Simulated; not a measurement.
bcc K was calculated with PBEsol (plane waves, PAW).

Numerical settings: plane-wave cutoff 520 eV, 18×18×18 k mesh, Fermi–Dirac smearing of 0.072 eV (set automatically), scalar-relativistic PAW data made under PBE.

Computed at the level's own relaxed cell.

Hill averages of the elastic tensor: K = 3.7 GPa, G = 1.3 GPa. Volume 70.930 Å³/atom, mean atomic mass 39.098 u.

### Question
Work out the density, the sound velocities of a polycrystal and the elastic Debye temperature at this level.

### Answer
ρ = 1.66054 × 39.098/70.930 = 0.915 g/cm³. v_l = √[(K + 4G/3)/ρ] = 2.437 km/s and v_t = √(G/ρ) = 1.192 km/s. The mean follows from 3/v_m³ = 1/v_l³ + 2/v_t³: v_m = 1.339 km/s. Θ_D = (ħ/k_B) v_m (6π²/V)^(1/3) = 76.38 K Å s/km × 1.339 × 0.9416 Å⁻¹ = 96 K, counting all atoms of the cell.
